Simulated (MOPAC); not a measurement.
**C3H5F (allyl fluoride) at MNDOD**

Aim: the vertical ionisation energy of C3H5F (allyl fluoride) at MNDOD, from 2 runs. 

The results are computed with MOPAC 23.2.5.

5 further runs of the same task are left out: 5 set aside as unsound or not needed.

**1. The system as given**

C3H5F: 9 atoms, total charge 0, spin state singlet. SMILES: `C=CCF`. The shape was relaxed beforehand at MNDOD. This is one conformer, not always the lowest.

Bond lengths: C1–C2 1.340 Å, C2–C3 1.519 Å, C3–F4 1.353 Å, C1–H5 1.089 Å, C1–H6 1.089 Å, C2–H7 1.094 Å, C3–H8 1.125 Å, C3–H9 1.124 Å. Some angles: C1–C2–C3 124.7°, C2–C3–F4 112.8°, C1–C2–H7 119.6°, C3–C2–H7 115.7°, C2–C1–H5 122.2°, C2–C1–H6 124.4°, C2–C3–H8 109.1°, C2–C3–H9 110.2°, F4–C3–H8 109.1°, F4–C3–H9 108.9°.

**2. Vibrational wavenumbers at MNDOD**

Contents of mol.mop:

```
MNDOD FORCE THERMO(298,398,100) AUX(PRECISION=9) THREADS=1
frequencies of C3H5F

C     -0.501648 1     1.257405 1    -0.529381 1
C      0.218106 1     0.127708 1    -0.480649 1
C      0.088866 1    -0.934858 1     0.597675 1
F      0.706945 1    -2.092841 1     0.270110 1
H     -0.363911 1     1.999583 1    -1.314969 1
H     -1.270487 1     1.528926 1     0.192709 1
H      0.971328 1    -0.067029 1    -1.250094 1
H      0.527976 1    -0.542321 1     1.555845 1
H     -0.994895 1    -1.147236 1     0.806020 1
```

Started as:

```console
$ mopac mol.mop
```

mol.out:

```text
MOPAC v23.2.5
MNDOD CALCULATION RESULTS
[...]
           Empirical Formula: C3 H5 F  =     9 atoms
      MOLECULAR POINT GROUP   :   C1
[...]
 DIPOLE           X         Y         Z       TOTAL
 POINT-CHG.    -1.780     0.209    -0.349     1.826
 HYBRID        -0.210    -0.022    -0.048     0.217
 SUM           -1.990     0.187    -0.397     2.038
          GRADIENT NORM =   0.11378
[...]
          ZERO POINT ENERGY      48.396 KCAL/MOL
[...]
 FREQUENCY            46.99         C 3 -- F 4         +21.7% (935.3%)      0.0%
[...]
 FREQUENCY           355.35         C 1 -- C 2         +26.5% (211.5%)      0.0%
[...]
 FREQUENCY          3232.75         C 3 -- H 9         +54.2% ( 72.8%)     97.4%
[...]
 FREQUENCY          3374.29         C 2 -- H 7         +74.3% ( 87.6%)    100.0%
[...]
 FREQUENCY          3398.91         C 1 -- H 5         +40.3% ( 64.7%)     97.9%
[...]
 FREQUENCY          3429.24         C 1 -- H 6         +49.9% ( 70.0%)     96.0%
[...]
   TEMP. (K)   PARTITION FUNCTION   H.O.F.    ENTHALPY  HEAT CAPACITY ENTROPY
                                   KCAL/MOL   CAL/MOLE    CAL/K/MOL  CAL/K/MOL
 298.00  VIB.     0.7247D+01                  1112.7920     8.0506     7.6702
         ROT.     0.3724D+05                   888.3052     2.9809    23.8971
         INT.     0.2699D+06                  2001.0972    11.0315    31.5673
         TRA.     0.4502D+27                  1480.5087     4.9681    38.1966
         TOT.                      -39.793    3481.6059    15.9996    69.7639
 298.00  VIB.     0.7247D+01                  1112.7920     8.0506     7.6702
         ROT.     0.3724D+05                   888.3052     2.9809    23.8971
[...]
           FORCE CONSTANT IN CARTESIAN COORDINATES (Millidynes/A)
    ATOM   CHEMICAL       X               Y               Z
   NUMBER   SYMBOL  FORCE CONSTANT  FORCE CONSTANT  FORCE CONSTANT
      1       C       15.065027        9.835621        2.319565
      2       C       15.223893        9.697344        2.653479
      3       C       12.587963        9.148620        8.804851
      4       F       10.391652        1.442028        1.349601
      5       H        2.483166        4.799782        0.383359
      6       H        2.679468        4.604301        0.385697
      7       H        2.321550        4.992845        0.388871
      8       H        1.075610        1.689937        4.729033
      9       H        1.715440        2.953598        2.868914
[...]
 * JOB ENDED NORMALLY *
[...]
```

It took 0.06 s on 1 thread of Intel Xeon 6975P-C (Granite Rapids), shared host.

**3. The doublet cation: a single-point energy at MNDOD**

Contents of calc.mop:

```
MNDOD CHARGE=1 DISP 1SCF DOUBLET UHF AUX(PRECISION=9) THREADS=1
C3H5F energy

C -0.501648 1 1.257405 1 -0.529381 1
C 0.218106 1 0.127708 1 -0.480649 1
C 0.088866 1 -0.934858 1 0.597675 1
F 0.706945 1 -2.092841 1 0.270110 1
H -0.363911 1 1.999583 1 -1.314969 1
H -1.270487 1 1.528926 1 0.192709 1
H 0.971328 1 -0.067029 1 -1.250094 1
H 0.527976 1 -0.542321 1 1.555845 1
H -0.994895 1 -1.147236 1 0.806020 1
```

Started as:

```console
$ mopac calc.mop
```

calc.out:

```text
MOPAC v23.2.5
MNDOD CALCULATION RESULTS
[...]
           Empirical Formula: C3 H5 F  =     9 atoms
      MOLECULAR POINT GROUP   :   C1
[...]
     SCF FIELD WAS ACHIEVED
[...]
                              SUM =        192.33199 KCAL/MOL = FINAL HEAT OF FORMATION
          TOTAL ENERGY            =       -923.72357 EV
          ELECTRONIC ENERGY       =      -2417.51083 EV
          CORE-CORE REPULSION     =       1493.78726 EV
          COSMO AREA              =        100.58 SQUARE ANGSTROMS
          COSMO VOLUME            =         82.90 CUBIC ANGSTROMS
          IONIZATION POTENTIAL    =         17.903018 EV
          ALPHA SOMO LUMO (EV)    =        -17.903 -7.609
          BETA  SOMO LUMO (EV)    =        -18.354 -9.720
          NO. OF ALPHA ELECTRONS  =         12
          NO. OF BETA  ELECTRONS  =         11
          MOLECULAR WEIGHT        =         60.0709         POINT GROUP:  C1
[...]
                             CARTESIAN COORDINATES
   1    C       -0.501648000     1.257405000    -0.529381000
   2    C        0.218106000     0.127708000    -0.480649000
   3    C        0.088866000    -0.934858000     0.597675000
   4    F        0.706945000    -2.092841000     0.270110000
   5    H       -0.363911000     1.999583000    -1.314969000
   6    H       -1.270487000     1.528926000     0.192709000
   7    H        0.971328000    -0.067029000    -1.250094000
   8    H        0.527976000    -0.542321000     1.555845000
   9    H       -0.994895000    -1.147236000     0.806020000
           Empirical Formula: C3 H5 F  =     9 atoms
      MOLECULAR POINT GROUP   :   C1
[...]
              NET ATOMIC CHARGES AND DIPOLE CONTRIBUTIONS
  ATOM NO.   TYPE          CHARGE      No. of ELECS.   s-Pop       p-Pop
    1          C           0.253478        3.7465     1.26765     2.47888
    2          C           0.137926        3.8621     1.27391     2.58817
    3          C           0.210786        3.7892     1.20515     2.58407
    4          F          -0.183599        7.1836     1.89257     5.29103
    5          H           0.125234        0.8748     0.87477
    6          H           0.119843        0.8802     0.88016
    7          H           0.146159        0.8538     0.85384
    8          H           0.101182        0.8988     0.89882
    9          H           0.088991        0.9110     0.91101
 DIPOLE           X         Y         Z       TOTAL
 POINT-CHG.    -2.232     6.400    -1.066     6.862
 HYBRID        -0.034     0.288    -0.126     0.316
 SUM           -2.266     6.688    -1.192     7.161
[...]
                    (S**2)  =    0.753524
[...]
 * JOB ENDED NORMALLY *
[...]
```

Wall time 0.04 s (1 thread of Intel Xeon 6975P-C (Granite Rapids), shared host).

**4. Results**

At MNDOD:

| quantity | value |
| --- | --- |
| run 2, MNDOD: heat of formation | -39.8 kcal/mol |
| run 2, MNDOD: lowest harmonic wavenumber | 47 cm⁻¹ |
| run 2, MNDOD: highest harmonic wavenumber | 3429 cm⁻¹ |
| run 2, MNDOD: zero-point energy | 202.5 kJ/mol |
| doublet cation: total energy | -33.94622 Eh |
| doublet cation: HOMO energy (over α and β) | -17.90 eV |
| doublet cation: LUMO energy (over α and β) | -9.72 eV |
| doublet cation: heat of formation | 192.3 kcal/mol |
| doublet cation: ⟨S²⟩ | 0.754 |
| vertical ionisation energy (to the doublet cation) | 10.066 eV |

In words: The vertical ionisation energy comes to 10.07 eV (971 kJ/mol). All 21 modes (run 2, MNDOD) are real, so the shape is a minimum at this level.
